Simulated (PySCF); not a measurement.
Homolysis of single bonds, series formyl-X. All species are isolated molecules in the gas phase. One relaxed conformer stands for each flexible species; it need not be the lowest. Strings in code marks are SMILES.

Calculation: TPSSh-D3(BJ)/def2-TZVP // PBE0-D3(BJ)/def2-TZVP in PySCF. 

| species | dipole moment (D) | highest occupied spin orbital (eV) |
|---|---|---|
| radical fragment (`O=[CH]`) | 1.56 | (withheld) |
| whole molecule (`CCC=O` (C–C–C–O torsion 126°)) | – | – |
| radical fragment (`[CH](C)C=O` (C–C–C–O torsion 180°)) | – | (withheld) |
| radical fragment (`C[CH]C`) | 0.20 | -4.72 |
| whole molecule (`O=CO` (O–C–O–H torsion 0°)) | – | – |
| whole molecule (`COC=O` (C–O–C–O torsion 0°)) | – | – |
| radical fragment (`[SH]`) | 0.88 | -6.76 |
| radical fragment (`[C]#C`) | 0.80 | -7.87 |

Question: Fill in the missing entries.

Answer: 
- radical fragment (`O=[CH]`), highest occupied spin orbital (eV): -5.65
- radical fragment (`[CH](C)C=O` (C–C–C–O torsion 180°)), highest occupied spin orbital (eV): -6.43
